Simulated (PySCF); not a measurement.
These 2 structures share the formula C3H2ClF. The calculation used PBE0-D3(BJ)/def2-SVP geometry optimisation, gas phase (PySCF). Energies are electronic, without zero-point or thermal terms, for one conformer each. No frequencies were run at this level. Point groups hold within 0.08 Å.

Question: Rank from lowest to highest electronic energy at this level (kcal/mol).
A. `ClC1CC=1F`
B. `FC1(Cl)C=C1`

Answer: B (0.0), A (11.6).

```tsv
SMILES	E (Eh)	E rel (kcal/mol)	dipole (D)	point group	A, B, C (MHz)
FC1(Cl)C=C1	-674.78387	0.0	2.86	Cs	6812, 3691, 2806
FC1=C(Cl)C1	-674.76530	11.6	0.65	Cs	9938, 2297, 1890
```

Q: How do the relative energies change in single points at PBE0/pcSseg-1 (no added dispersion term) on the same geometries?

A: 
| SMILES | PBE0-D3(BJ)/def2-SVP (kcal/mol) | PBE0/pcSseg-1 (kcal/mol) | shift |
| --- | --- | --- | --- |
| FC1(Cl)C=C1 | 0.0 | 0.0 | 0.0 |
| FC1=C(Cl)C1 | 11.6 | 13.6 | +2.0 |

Each column counts from its own lowest isomer. The order is unchanged; the largest shift is 2.0 kcal/mol.

Wall time of the runs with 7 atoms in the input: PBE0/pcSseg-1 NMR shielding (2 runs), 4.4 to 5.1 s each; PBE0-D3(BJ)/def2-SVP geometry optimisation (2 runs), 11 to 17 s each. They ran on one thread (processor not recorded). The times give a sense of scale, and aren't a controlled comparison.
